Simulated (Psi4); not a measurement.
# ClHMgS (SMILES [SH][Mg][Cl]) at TPSS/cc-pVDZ (sweep point 8)

Aim: the vertical singlet–triplet gap of ClHMgS at TPSS/cc-pVDZ (sweep point 8), from 2 runs. Input form: a Python script.

Program for the calculation: Psi4 1.11.

**1. The molecule**

ClHMgS: 4 atoms, total charge 0, spin state singlet. SMILES: `[SH][Mg][Cl]`. The shape is that of a PBE0-D4/def2-TZVP optimisation.

Bond lengths: S1–Mg2 2.277 Å, Mg2–Cl3 2.177 Å, S1–H4 1.345 Å. Angles: S1–Mg2–Cl3 179.3°, Mg2–S1–H4 92.5°.

**2. The energy at TPSS/cc-pVDZ (sweep point 8)**

Contents of calc.py:

```python
import psi4

psi4.set_memory(1600000000)
psi4.set_num_threads(1)
psi4.set_output_file('clhmgs.out', False)

m = psi4.geometry("""
0 1
S     -0.319800     1.572300    -0.514300
Mg    -0.241400    -0.656200    -0.055400
Cl    -0.189400    -2.791200     0.368500
H      0.806300     1.814800     0.180700
symmetry c1
""")

options = {'basis': 'cc-pVDZ', 'puream': True, 'scf_type': 'pk', 'dft_radial_points': 250, 'dft_spherical_points': 1202}
psi4.set_options(options)

energy_value, wavefunction = psi4.energy("tpss", return_wfn=True)
print('E =', round(energy_value, 9))
```

Started as:

```bash
$ python calc.py
```

clhmgs.out:

```text
Psi4 1.11 release

   => Loading Basis Set <=

    Name: CC-PVDZ
    Role: ORBITAL
    Keyword: BASIS

         ---------------------------------------------------------
                                   SCF
                              RKS Reference
                        1 Threads,   1525 MiB Core
         ---------------------------------------------------------

  ==> Geometry <==

    Molecular point group: c1
    Full point group: C1

    Geometry (in Angstrom), charge = 0, multiplicity = 1:

       Center              X                  Y                   Z               Mass
    ------------   -----------------  -----------------  -----------------  -----------------
         S           -0.082399272121     2.238489843815    -0.463134141523    31.972071174400
         MG          -0.003999272121     0.009989843815    -0.004234141523    23.985041697000
         CL           0.048000727879    -2.125010156185     0.419665858477    34.968852682000
         H            1.043700727879     2.480989843815     0.231865858477     1.007825032230

  Running in c1 symmetry.

  Rotational constants: A =      9.56293  B =      0.05002  C =      0.04976 [cm^-1]
  Rotational constants: A = 286689.52355  B =   1499.53154  C =   1491.72905 [MHz]
  Nuclear repulsion =  137.084831854786188

[... 72 lines left out ...]
    Weights Tolerance      =       1.00E-15
[... 49 lines left out ...]
   @RKS iter SAD: -1058.89486131976264   -1.05889e+03   0.00000e+00
[... 1 line left out ...]
   @RKS iter   2: -1058.97765190683458    1.31695e-01   1.07156e-02 ADIIS/DIIS
[... 1 line left out ...]
   @RKS iter   4: -1059.25621084846239   -7.39225e-03   3.04070e-04 ADIIS/DIIS
[... 1 line left out ...]
   @RKS iter   6: -1059.25641209404580   -1.63661e-05   3.51538e-05 DIIS
[... 1 line left out ...]
   @RKS iter   8: -1059.25641541878986   -3.42970e-08   1.47442e-06 DIIS
[... 1 line left out ...]
  Energy and wave function converged.
[... 24 lines left out ...]

    Final Occupation by Irrep:
              A
    DOCC [    23 ]
    NA   [    23 ]
    NB   [    23 ]

  @RKS Final Energy: -1059.25641542442054

   => Energetics <=

    Nuclear Repulsion Energy =            137.0848318547861879
    One-Electron Energy =               -1739.7063046600214875
    Two-Electron Energy =                 614.3244724091408671
    DFT Exchange-Correlation Energy =     -70.9594150283261769
    Empirical Dispersion Energy =           0.0000000000000000
    VV10 Nonlocal Energy =                  0.0000000000000000
    Total Energy =                      -1059.2564154244205383

Computation Completed

Properties will be evaluated at   0.000000,   0.000000,   0.000000 [a0]

Properties computed using the SCF density matrix

 Multipole Moments:

 ------------------------------------------------------------------------------------
     Multipole            Electronic (a.u.)      Nuclear  (a.u.)        Total (a.u.)
 ------------------------------------------------------------------------------------

 L = 1.  Multiply by 2.5417464519 to convert [e a0] to [Debye]
 Dipole X            :         -0.6913107            0.9322652            0.2409545
 Dipole Y            :         -4.0223448            4.3303694            0.3080246
 Dipole Z            :          0.2814979           -0.1790903            0.1024075
 Magnitude           :                                                    0.4042592

 ------------------------------------------------------------------------------------

	total time  =         64 seconds =       1.07 minutes
```

On the terminal:

```text
E = -1059.256415424
```

It took 66 s on 1 thread of Intel Xeon Platinum 8488C (Sapphire Rapids), shared host; peak memory 1.5 GiB.

**3. The triplet at the same level**

Contents of calc.py:

```python
import psi4

psi4.set_memory('1600 MB')
psi4.set_num_threads(1)
psi4.set_output_file('output.dat', False)

m = psi4.geometry("""
0 3
S     -0.319800     1.572300    -0.514300
Mg    -0.241400    -0.656200    -0.055400
Cl    -0.189400    -2.791200     0.368500
H      0.806300     1.814800     0.180700
units angstrom
symmetry c1
""")

psi4.set_options({
    'reference': 'uks',
    'puream': True,
    'scf_type': 'pk',
    'dft_radial_points': 250,
    'dft_spherical_points': 1202,
    'maxiter': 150,
})

e_tot = psi4.energy("tpss/cc-pVDZ", molecule=m)
print(f'tpss/cc-pVDZ energy: {e_tot:.10f} Eh')
```

Started as:

```bash
$ python calc.py
```

output.dat, cut to the lines that bear on the results:

```text
[...]
  Running in c1 symmetry.
[...]
  Nuclear repulsion =  137.084831854786188
[...]
   @UKS iter   1: -1058.98562900146999   -9.07677e-02   6.61253e-03 DIIS/ADIIS
[...]
   @UKS iter  16: -1059.09848753367464   -3.44023e-07   1.32542e-07 DIIS
[...]
   @S^2 Expected:                2.000000000E+00
[...]
  @UKS Final Energy: -1059.09848753367464
   => Energetics <=
    Nuclear Repulsion Energy =            137.0848318547861879
    One-Electron Energy =               -1738.5621444562020770
    Two-Electron Energy =                 613.2567732612584450
    DFT Exchange-Correlation Energy =     -70.8779481935172839
    Empirical Dispersion Energy =           0.0000000000000000
    VV10 Nonlocal Energy =                  0.0000000000000000
    Total Energy =                      -1059.0984875336746427
[...]
 Multipole Moments:
 ------------------------------------------------------------------------------------
     Multipole            Electronic (a.u.)      Nuclear  (a.u.)        Total (a.u.)
 ------------------------------------------------------------------------------------
 L = 1.  Multiply by 2.5417464519 to convert [e a0] to [Debye]
 Dipole X            :         -0.7970429            0.9322652            0.1352222
 Dipole Y            :         -2.9661363            4.3303694            1.3642332
 Dipole Z            :          0.0180336           -0.1790903           -0.1610567
 Magnitude           :                                                    1.3803465
[...]
```

Standard output:

```text
tpss/cc-pVDZ energy: -1059.0984875337 Eh
```

Wall time 2.6 min (1 thread of Intel Xeon Platinum 8488C (Sapphire Rapids), shared host); peak memory 1.5 GiB.

**4. What came out**

At TPSS/cc-pVDZ (sweep point 8):

```
                                        quantity           value
                           singlet: total energy  -1059.25642 Eh
                          singlet: dipole moment          1.03 D
                            singlet: HOMO energy        -6.20 eV
                            singlet: LUMO energy        -2.02 eV
                          singlet: HOMO–LUMO gap         4.19 eV
                           triplet: total energy  -1059.09849 Eh
                          triplet: dipole moment          3.51 D
     triplet: HOMO energy (highest over α and β)        -2.96 eV
                                   triplet: ⟨S²⟩           2.003
vertical energy of the triplet above the singlet        4.297 eV
```

What this shows: At this shape the triplet lies 4.30 eV (99 kcal/mol) above the singlet.
